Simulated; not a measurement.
Born–Oppenheimer molecular dynamics of C2H3S (6 atoms, charge 1, multiplicity 1). It starts from a relaxed structure.

Theory: UKS BLYP-D4/STO-3G.

```yaml
ensemble: NVT, Langevin thermostat
time_step: 0.5 fs
steps_asked: 266
set_temperature: 3000 K
friction: 0.02 /fs
masses: H 2.014 u
seed: 993259
```

First frame:

```xyz
6
Properties=species:S:1:pos:R:3
C -0.669 0.017 -0.847
C 0.155 -0.206 0.159
S 1.180 -0.678 1.371
H -1.782 0.017 -0.703
H -0.287 0.240 -1.878
H 1.403 0.609 1.898
```

(1) What does the run give?

(2) What happens to the structure?

(3) How do temperature and energy run in time?

## Answers

(1) All steps were run.

- steps done: 266
- time covered: 133 fs
- mean temperature over the second half: 4252 K
- spread of the potential energy over the second half: 98.0 meV per atom
- mean potential energy of the second half above the start: 330.1 meV per atom

The mean temperature of the second half is 42 % above the set value. A run of 0.13 ps of so small a system gives no equilibrium averages. Limits of this set-up: minimal basis, the dipole of an ion depends on the origin.

(2) The same pairs are bonded in the first frame and the last. Pairs count as bonded within 1.25 times the sum of covalent radii (0.12 Å more for H–H). This is one draw of velocities; another would differ in detail.

(3) 
```tsv
time (fs)	T (K)	potential energy less start (eV)
0.0	2500	0.000
4.0	1508	1.026
8.0	1325	1.311
12.0	1845	1.349
16.0	1112	1.561
20.0	1828	1.114
24.0	1717	1.160
28.0	1657	1.743
32.0	3140	1.578
36.0	2747	1.851
40.0	2590	1.914
44.0	2817	1.566
48.0	1988	2.478
52.0	3924	1.331
56.0	4151	0.788
60.0	2448	1.857
64.0	2900	1.908
68.0	2641	2.313
72.0	4530	1.175
76.0	2973	2.366
80.0	3615	1.455
84.0	3448	1.993
88.0	3985	1.668
92.0	3532	2.533
96.0	4324	1.960
100.0	4927	1.718
104.0	3997	2.400
108.0	3886	2.980
112.0	5890	1.158
116.0	4856	1.787
120.0	5313	1.425
124.0	4870	2.836
128.0	6736	1.212
132.0	4201	2.507
```

Run time: 4.7 min on 1 thread of Arm Neoverse V1, on a shared host, peak memory 0.18 GiB.
